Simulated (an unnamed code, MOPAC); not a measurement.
One group Y is varied and pulled off as a radical: football cage [(HSn)11(YSn)O14(OH)6]2+, five-coordinate site. Isolated molecules, 0 K electronic values unless said otherwise. Each species was relaxed from one start; no search for lower structures was made at this level. In the def2 sets, heavy atoms carry core potentials. Strings in code marks are SMILES.

Quantity: electronic energy of homolysis of the metal–ligand bond (relaxed doublet parts, no counterpoise, zero-point or spin–orbit term), in eV. Semi-empirical values (MOPAC) are differences of heats of formation. In def2-SVP and cc-pVDZ the basis set superposition error makes bonds too strong.

Level 1: PBE-D3(BJ)/def2-SVP (unnamed code)
Level 2: AM1 // PBE-D3(BJ)/def2-SVP (MOPAC)
Level 3: PM6 // PBE-D3(BJ)/def2-SVP (MOPAC)
Level 4: PM7 // PBE-D3(BJ)/def2-SVP (MOPAC)

```csv
species,level 1,level 2,level 3,level 4
"trifluoromethyl: football cage [(HSn)11(trifluoromethylSn)O14(OH)6]2+, five-coordinate site",2.56,0.64,2.05,2.02
"isopropyl: football cage [(HSn)11(isopropylSn)O14(OH)6]2+, five-coordinate site",2.99,1.08,1.64,0.90
"vinyl: football cage [(HSn)11(vinylSn)O14(OH)6]2+, five-coordinate site",3.40,2.58,2.45,2.09
"tert-butyl: football cage [(HSn)11(tert-butylSn)O14(OH)6]2+, five-coordinate site",2.92,0.62,1.53,0.58
"methyl: football cage [(HSn)11(methylSn)O14(OH)6]2+, five-coordinate site",3.20,2.15,2.24,1.79
"n-butyl: football cage [(HSn)11(n-butylSn)O14(OH)6]2+, five-coordinate site",3.15,1.50,1.86,1.31
```
